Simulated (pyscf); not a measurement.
CH₄ (SMILES C) + [HO–In–OH]• (SMILES [OH][In][OH]) → H₃C–In(OH)–OH (SMILES [CH3][In]([OH])[OH]) + H• (SMILES [H]), a substitution at C (doublet surface; C–H broken, C–In formed). Structures and frequencies: ωB97X-D3(BJ)/def2-SVP in PySCF. Energies in kJ/mol from the separated reactants.

Small-basis levels: PySCF, no dispersion term, spherical d functions. AM1 to PM7: differences of heats of formation from MOPAC. Open shells are spin-unrestricted. 

```csv
level,barrier,reaction energy
HF/6-31G*+LANL2DZ,272.9,+162.7
SVWN5/6-31G*+LANL2DZ,184.5,+188.2
BP86/6-31G*+LANL2DZ,214.0,+196.1
B3LYP/LANL2DZ,…,+187.5
B3LYP/6-311+G**+LANL2DZ,235.3,+196.7
AM1,212.7,+244.0
PM7,…,+311.3
ωB97M-D3(BJ)/def2-TZVP,…,+193.0
```

Q: Complete the blanks.

A: 
- B3LYP/LANL2DZ, barrier: 232.2
- PM7, barrier: 329.2
- ωB97M-D3(BJ)/def2-TZVP, barrier: 246.1

Against the last row the barrier runs from -61.7 (SVWN5/6-31G*+LANL2DZ) to +83.0 kJ/mol (PM7). At SVWN5/6-31G*+LANL2DZ, AM1 this geometry lies under one side, so the entry may be no barrier of that level: it is a single point on another level's saddle. ωB97M-D3(BJ)/def2-TZVP has limits of its own. One saddle was located; it need not be the lowest between these sides. The angle at the attacked C is 177°. Indium carries the def2 core potential at the def2 levels and the LANL2DZ one in the LANL2DZ rows, without spin-orbit coupling.
